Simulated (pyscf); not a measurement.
Four-centre exchange: `[CH3][In]([OH])[OH]` + `[OH2]` → `[CH4]` + `[OH][In]([OH])[OH]`

Gas phase, singlet surface, charge 0. Bonds broken: C1–In2, O10–H11. Bonds formed: C1–H11, In2–O10. Structures and frequencies: ωB97X-D3(BJ)/def2-SVP in PySCF.

Transition state (Å):

```xyz
12

C      1.4477     0.9925     0.6576
In    -0.8179     0.3445     0.2801
O     -1.0621    -1.2112    -0.9368
O     -1.9355     1.9847     0.1482
H      1.9299     0.3240    -0.0739
H      1.2923     1.9862     0.2037
H      2.1910     1.1528     1.4581
H     -0.6050    -1.9990    -0.6195
H     -2.5735     1.9381    -0.5735
O     -0.2915    -0.0849     2.3180
H      0.6581     0.4809     1.7022
H     -0.7063     0.4347     3.0207
```

One imaginary mode, 1478i cm⁻¹; descent along it reached the two sides named, in the forms told below.

```csv
bond,change,reactant side (Å),saddle,product side
C1–In2,breaks,2.135,2.387,2.9
O10–H11,breaks,0.965,1.265,2.8
C1–H11,forms,3.6,1.406,1.102
In2–O10,forms,2.361,2.148,1.989
```

Electronic energies relative to the separated reactants (kcal/mol):

```
level                   barrier  reaction energy  reverse barrier
----------------------  -------  ---------------  ---------------
ωB97X-D3(BJ)/def2-TZVP     18.7             -7.3             26.0
PBE/def2-TZVP              16.8             -8.2             25.0
r²SCAN/def2-TZVP           15.5             -9.0             24.5
B3LYP-D3(BJ)/def2-TZVP     19.9             -8.3             28.2
PBE0-D3(BJ)/def2-TZVP      17.8             -6.6             24.4
M06-2X/def2-TZVP           16.4             -8.7             25.0
ωB97M-D3(BJ)/def2-TZVP     20.0             -7.6             27.6
HF/def2-TZVP               33.0            -10.0             42.9
```

With ωB97M-D3(BJ)/def2-TZVP energies and thermal terms (ideal gas, 1 atm, RRHO with modes under 100 cm⁻¹ raised to 100, one conformer, R ln 2 for rigid chiral ones), in kcal/mol:

```tsv
T (K)	ΔH‡	ΔG‡	ΔH	ΔG
298	17.7	28.2	-7.7	-7.1
600	18.1	38.7	-8.0	-6.4
900	18.9	48.8	-8.1	-5.6
1200	19.7	58.7	-8.2	-4.7
```

On the reactant side the descent ends in an adduct with an In–O contact, 16.6 kcal/mol under the separated species and 35.3 kcal/mol under the saddle at ωB97X-D3(BJ)/def2-TZVP. On the product side the descent ends in a complex, 6.0 kcal/mol under the separated species and 32.1 kcal/mol under the saddle at ωB97X-D3(BJ)/def2-TZVP. What is counted as formed (In–O) is already present as a longer contact in the reactant adduct; forming that adduct is a step of its own. One saddle was located; it need not be the lowest between these sides. Elements past Kr carry the def2 core potentials, without spin-orbit coupling.
